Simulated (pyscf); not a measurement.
Optimised with ωB97X-D3(BJ)/def2-SVPD in PySCF. Correlated levels are frozen-core, on RHF or UHF. ΔMP2 is the change of the MP2 total energy from the triple- to the quadruple-zeta basis.

Problem. PBE/def2-TZVPD puts the barrier of CH₃⁻ + ethylene (H₂C=CH₂) → methane (CH₄) + HC⁻=CH₂ (proton transfer; singlet surface; C–H broken, C–H formed) at -0.23 eV and the reaction energy at -0.49 eV, from the separated reactants. What do r²SCAN/def2-TZVPD, M06-2X/def2-TZVPD, CCSD(T)/def2-TZVPPD + ΔMP2(QZVPPD) give on the same structures?

Solution. r²SCAN: ΔE‡ = -0.14 eV, ΔE = -0.51 eV; M06-2X: ΔE‡ = -0.01 eV, ΔE = -0.52 eV; CCSD(T): ΔE‡ = 0.07 eV, ΔE = -0.49 eV. PBE's barrier lies under all of them, by 0.09 to 0.30 eV. Its reaction energy matches one of them and lies slightly above the others. Low barriers are usual for a GGA, whose delocalisation error favours stretched bonds. On the reactant side the descent ends in a complex, 0.32 eV under the separated species and 0.35 eV under the saddle at ωB97X-D3(BJ)/def2-TZVPD. On the product side the descent ends in a complex, 0.19 eV under the separated species and 0.73 eV under the saddle at ωB97X-D3(BJ)/def2-TZVPD. At PBE, r²SCAN, M06-2X the saddle lies under the separated reactants, which points to a path from their complex (located at ωB97X-D3(BJ) alone). One saddle was located; it need not be the lowest between these sides. The angle at the transferred H is 176°. For the separated species the CCSD(T) − MP2 part came from the unnamed code, without density fitting; the saddle's CCSD(T) is density-fitted.
